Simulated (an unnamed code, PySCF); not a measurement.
Species: BH$_{2}$, net charge 0, doublet state. SMILES: [BH2]
Structure (B3LYP-D3(BJ)/def2-TZVP (unnamed code) minimum search):
```xyz
3

B      0.1441    -0.0062    -0.0077
H     -0.4073    -1.0572    -0.0004
H     -0.3134     1.0880     0.0389
```
Charge 0, spin multiplicity 2.


Quantity: enthalpy of formation at 298 K (from the atomisation energy, B3LYP-D3(BJ)/def2-TZVP harmonic zero-point and thermal terms from PySCF, and the atoms' enthalpies of formation in the G2/97 table, which holds older values for B and Si; no spin-orbit terms, and no core term in the frozen-core levels), in kcal/mol. Valence correlation only, unless marked. Open shells are spin-unrestricted. No spin-orbit coupling. Non-relativistic. The coupled-cluster limit lacks core correlation, which all-electron functionals hold. CBS(X,Y): correlation extrapolated as X^-3; Hartree-Fock from the larger set (for Q and 5 zeta extrapolated as (X+1)exp(-9√X)). The bracket is a focal-point correction in the basis named.

| level | program | enthalpy of formation at 298 K (kcal/mol) | minus last row |
|---|---|---|---|
| HF/def2-TZVPD | PySCF | 105.2 | 25.8 |
| M06-L/def2-TZVPD | PySCF | 74.0 | -5.4 |
| r2SCAN/def2-TZVPD | unnamed code | 73.0 | -6.4 |
| r2SCAN0/def2-TZVPD | unnamed code | 73.7 | -5.7 |
| CCSD/aug-cc-pVTZ | unnamed code | 82.0 | 2.6 |
| RI-MP2/CBS(cc-pVTZ,cc-pVQZ)+[CCSD(T)-MP2]/cc-pVDZ | unnamed code | 79.3 | -0.1 |
| CCSD(T)/CBS(cc-pVQZ,cc-pV5Z) | unnamed code | 79.4 | 0.0 |
